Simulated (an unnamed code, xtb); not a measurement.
# Isomers of C3H3O− in order of energy

6 gas-phase structures of C3H3O−, found in a search over its isomers (lower ones may exist). Each was relaxed with GFN2-xTB:

A. `C#CC[O-]`, a singlet
B. `[CH2-]C=C=O`, a singlet
C. `[H]/[C-]=C/C=O`, a singlet
D. `C=C=C[O-]`, a singlet
E. `[O-]C1=CC1`, a singlet
F. `CC#C[O-]`, a singlet

Task: Estimate their order in r2SCAN-D4/def2-SVPD energy at these geometries, lowest first.

Result: Calculated order at r2SCAN-D4/def2-SVPD: F (0.0), D (44.4), E (70.4), C (81.2), B (131.2), A (148.4) kJ/mol.

Energies above the lowest of each column, in kJ/mol; the last columns are at B3LYP-D3(BJ)/def2-SVPD geometries and were run for some of them only (a dash: not run or not comparable):

| structure | GFN2-xTB | HF/STO-3G | r2SCAN-D4/def2-SVPD | B3LYP-D3(BJ)/def2-SVPD | CCSD(T)/def2-SVPD + ΔMP2/def2-TZVPPD |
| --- | --- | --- | --- | --- | --- |
| F | 0.0 | 0.0 | 0.0 | 0.0 | 0.0 |
| D | 61.0 | 96.9 | 44.4 | 42.2 | 46.9 |
| E | 58.0 | 72.3 | 70.4 | 85.3 | – |
| C | 145.4 | 90.2 | 81.2 | 77.9 | 71.7 |
| B | 140.1 | 186.6 | 131.2 | – | – |
| A | 135.5 | 222.0 | 148.4 | – | – |

Every level run on F puts it lowest or level with the lowest. Flexible structures stand in one conformer each, not always the lowest. Frequencies (B3LYP-D3(BJ)/def2-SVPD) were run for C, D, F alone. Large T1 diagnostics make some coupled-cluster values less sure. ΔMP2 is the change of the MP2 energy from the smaller to the larger basis.

Over these structures GFN2-xTB departs from r2SCAN-D4/def2-SVPD by 19.8 kJ/mol on average once a common shift is removed. The r2SCAN-D4/def2-SVPD energy: about 1.5 s on a shared host (unnamed code).

Hardware for the timed runs behind this: 2 threads of Arm Neoverse V1. The machines were shared with other jobs. The unnamed code was a development build.
